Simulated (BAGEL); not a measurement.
# BNH4 (SMILES BN) at B3LYP/6-31G(d) (density fitting with qzvpp-jkfit, spherical functions)

Aim: the energy change on altering one bond length of BNH4 at B3LYP/6-31G* (density fitting with qzvpp-jkfit, spherical functions), from 2 runs. 

The calculation is run with BAGEL 1.2.2.

13 further runs of the same task are left out: 13 set aside as unsound or not needed.

### 1 The structure to begin with

The species is BNH4 (6 atoms), meant as a singlet with charge 0. As SMILES, `BN`. The shape is that of a PBE0-D4/def2-TZVP optimisation.

Bond lengths: B1–N2 1.385 Å, B1–H3 1.197 Å, B1–H4 1.197 Å, N2–H5 1.006 Å, N2–H6 1.006 Å. Angles: B1–N2–H5 123.2°, B1–N2–H6 123.2°, N2–B1–H3 119.0°, N2–B1–H4 119.0°, H5–N2–H6 113.5°, H3–B1–H4 122.0°.

### 2 A single-point energy at B3LYP/6-31G(d) (density fitting with qzvpp-jkfit, spherical functions)

input.json

```json
{ "bagel" : [

{
  "title" : "molecule",
  "basis" : "6-31gs.json",
  "df_basis" : "qzvpp-jkfit",
  "angstrom" : true,
  "geometry" : [
    { "atom" : "B", "xyz" : [   -0.128200,   -0.679600,   -0.025600 ] },
    { "atom" : "N", "xyz" : [    0.146100,    0.677400,    0.010800 ] },
    { "atom" : "H", "xyz" : [    0.225800,   -1.368000,    0.887500 ] },
    { "atom" : "H", "xyz" : [   -0.712000,   -1.128700,   -0.969200 ] },
    { "atom" : "H", "xyz" : [   -0.121600,    1.313700,   -0.720800 ] },
    { "atom" : "H", "xyz" : [    0.632000,    1.121400,    0.771300 ] }
  ]
},
{
  "title" : "ks",
  "xc_func" : "b3lyp"
},
{
  "title" : "print",
  "file" : "orbitals.molden",
  "orbitals" : true
}

]}
```

The basis set 6-31G* is read from a file made from the Basis Set Exchange's data (not shown).

Launch:

```sh
$ BAGEL_NUM_THREADS=1 BAGEL input.json > input.out
```

Output:

```text
* using 1 threads per process

  ===============================================================
  ===============================================================

  *** Geometry ***

  { "atom" : "B", "xyz" : [     -0.242263,     -1.284258,     -0.048377 ] },
  { "atom" : "N", "xyz" : [      0.276089,      1.280100,      0.020409 ] },
  { "atom" : "H", "xyz" : [      0.426700,     -2.585145,      1.677132 ] },
  { "atom" : "H", "xyz" : [     -1.345485,     -2.132934,     -1.831523 ] },
  { "atom" : "H", "xyz" : [     -0.229791,      2.482533,     -1.362115 ] },
  { "atom" : "H", "xyz" : [      1.194307,      2.119139,      1.457546 ] },

  Number of auxiliary basis functions:      224

  Since a DF basis is specified, we compute 2- and 3-index integrals:
    o Being stored without compression. Storage requirement is 0.002 GB

  Number of basis functions:       36
  Number of electrons      :       16

    * METHOD: MOLECULE                             0.04

  *** Kohn-Sham DFT ***

    * Removing 8985 points whose weight is below 1.00e-10
    * Grid points: 80451

  === Nuclear Repulsion ===
    32.3160930479

       - DIIS with orbital gradients will be used.

  === KS iteration (b3lyp / 6-31gs.json) ===
      0        -69.06174924          0.21551214           0.09
      1        -71.05201221          0.15525605           0.07
      2        -69.97459677          0.22634982           0.06
      3        -80.81158791          0.11448298           0.06
      4        -81.30431051          0.09092789           0.06
      5        -81.53271169          0.07538620           0.06
      6        -82.00632893          0.01888432           0.06
      7        -82.03753516          0.00141953           0.06
      8        -82.03768251          0.00024842           0.06
      9        -82.03768761          0.00003783           0.06
     10        -82.03768773          0.00000166           0.06
     11        -82.03768773          0.00000048           0.06
     12        -82.03768773          0.00000010           0.06
     13        -82.03768773          0.00000001           0.06
     14        -82.03768773          0.00000000           0.06
    * SCF iteration converged.

    * Permanent dipole moment:
           (   -0.167107,    -0.827288,    -0.022168) a.u.

    * METHOD: KS                                   1.19

    * METHOD: PRINT                                0.00

  ===============================================================
```

Run time: 1.4 s. Hardware: 1 thread of Arm Neoverse V1, shared host; peak memory 0.15 GiB.

### 3 The distorted shape, same level

job.json

```json
{ "bagel" : [

{
  "title" : "molecule",
  "basis" : "6-31gs.json",
  "df_basis" : "qzvpp-jkfit",
  "angstrom" : true,
  "geometry" : [
    { "atom" : "B", "xyz" : [   -0.169352,   -0.883187,   -0.031061 ] },
    { "atom" : "N", "xyz" : [    0.146100,    0.677400,    0.010800 ] },
    { "atom" : "H", "xyz" : [    0.184648,   -1.571587,    0.882039 ] },
    { "atom" : "H", "xyz" : [   -0.753152,   -1.332287,   -0.974661 ] },
    { "atom" : "H", "xyz" : [   -0.121600,    1.313700,   -0.720800 ] },
    { "atom" : "H", "xyz" : [    0.632000,    1.121400,    0.771300 ] }
  ]
},
{ "title" : "ks", "xc_func" : "b3lyp" },
{ "title" : "print", "file" : "orbitals.molden", "orbitals" : true }

]}
```

The basis set 6-31G* is read from a file made from the Basis Set Exchange's data (not shown).

Launch:

```sh
$ BAGEL_NUM_THREADS=1 BAGEL job.json > job.out
```

Output:

```text
* using 1 threads per process

  ===============================================================
  ===============================================================

  *** Geometry ***

  { "atom" : "B", "xyz" : [     -0.320029,     -1.668982,     -0.058697 ] },
  { "atom" : "N", "xyz" : [      0.276089,      1.280100,      0.020409 ] },
  { "atom" : "H", "xyz" : [      0.348934,     -2.969869,      1.666812 ] },
  { "atom" : "H", "xyz" : [     -1.423251,     -2.517658,     -1.841842 ] },
  { "atom" : "H", "xyz" : [     -0.229791,      2.482533,     -1.362115 ] },
  { "atom" : "H", "xyz" : [      1.194307,      2.119139,      1.457546 ] },

  Number of auxiliary basis functions:      224

  Since a DF basis is specified, we compute 2- and 3-index integrals:
    o Being stored without compression. Storage requirement is 0.002 GB

  Number of basis functions:       36
  Number of electrons      :       16

    * METHOD: MOLECULE                             0.04

  *** Kohn-Sham DFT ***

    * Removing 8608 points whose weight is below 1.00e-10
    * Grid points: 80828

  === Nuclear Repulsion ===
    30.0578892934

       - DIIS with orbital gradients will be used.

  === KS iteration (b3lyp / 6-31gs.json) ===
      0        -70.28503575          0.19851439           0.09
      1        -71.62649501          0.14954491           0.07
      2        -68.28736429          0.19693697           0.06
      3        -80.88488843          0.10635538           0.06
      4        -81.75826521          0.05152211           0.06
      5        -81.76903667          0.05020203           0.06
      6        -81.76304679          0.05085654           0.06
      7        -81.94726151          0.02616994           0.06
      8        -82.01463119          0.00169422           0.06
      9        -82.01500233          0.00052811           0.06
     10        -82.01503374          0.00015512           0.06
     11        -82.01503734          0.00004016           0.06
     12        -82.01503750          0.00000279           0.06
     13        -82.01503750          0.00000037           0.07
     14        -82.01503750          0.00000002           0.07
     15        -82.01503750          0.00000001           0.06
    * SCF iteration converged.

    * Permanent dipole moment:
           (   -0.116489,    -0.576870,    -0.015455) a.u.

    * METHOD: KS                                   1.28

    * METHOD: PRINT                                0.00

  ===============================================================
```

Wall time 1.4 s (1 thread of Arm Neoverse V1, shared host); peak memory 0.16 GiB.

### 4 Results

At B3LYP/6-31G* (density fitting with qzvpp-jkfit, spherical functions):

```
                                                         quantity         value
                                        first shape: total energy  -82.03769 Eh
                                       first shape: dipole moment        2.15 D
                                         first shape: HOMO energy      -8.04 eV
                                         first shape: LUMO energy       0.71 eV
                                       first shape: HOMO–LUMO gap       8.74 eV
                                    distorted shape: total energy  -82.01504 Eh
                                   distorted shape: dipole moment        1.50 D
                                     distorted shape: HOMO energy      -7.18 eV
                                     distorted shape: LUMO energy      -0.17 eV
                                   distorted shape: HOMO–LUMO gap       7.01 eV
energy change with the B1–N2 bond stretched from 1.385 to 1.593 Å      0.616 eV
```

What this shows: With the B1–N2 bond stretched from 1.385 to 1.593 Å the energy rises by 0.62 eV (59.5 kJ/mol). The first shape isn't relaxed at this level, so the change isn't measured from a minimum.
